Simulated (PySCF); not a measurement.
Level of theory: PySCF, delta-SCF UKS SCAN, pcX-2 on the ionised atom, pcseg-1 elsewhere, spin-free X2C. Geometries: GFN2-xTB; isolated species, one conformer each. Values against the vacuum level.

(1) Order these sites by rising C 1s binding energy.
A. C2 in `[CH3:1][c:2]1[cH:3][cH:4][o:5][cH:6]1`
B. C2 in `[F:1][C:2]([F:3])=[CH:4][Cl:5]`
C. C2 in `[CH3:1][CH:2]([CH3:3])[C:4](=[O:5])[O-:6]`
D. C6 in `[CH:1]1=[CH:2][O:3][CH:4]=[CH:5][CH2:6]1`
E. C1 in `[CH2:1]=[CH:2][C:3](=[O:4])[CH:5]=[CH2:6]`

(2) Order these sites by rising O 1s binding energy.
A. Oxygen in `C1=COC=CC1`
B. Oxygen in `Cc1ccoc1`
C. Oxygen in `[O-]C(C(C)C)=O`
D. Oxygen in `C=CC(=O)C=C`

Answers

(1) C (285.46 eV), A (290.42 eV), E (290.69 eV), D (291.02 eV), B (295.90 eV).

The highest is bonded to 2 F and C (double bond), the lowest to 3 C and H in a species of charge -1; the range is 10.44 eV.

(2) C (530.54 eV), D (536.95 eV), A (539.28 eV), B (539.86 eV).

From the lowest up, the atoms are bonded to: C in a species of charge -1 (530.54); C (double bond) (536.95); 2 C (539.28); 2 C (aromatic in the SMILES) (539.86).

The basis sets have no added diffuse functions, a weakness for anions.

Timing: 5 timed runs behind this (inputs of 6 to 13 atoms) needed 19 to 45 s of wall time each (median 35 s), on one thread of Arm Neoverse V1 (where recorded). Some hosts were shared, so the times are rough.
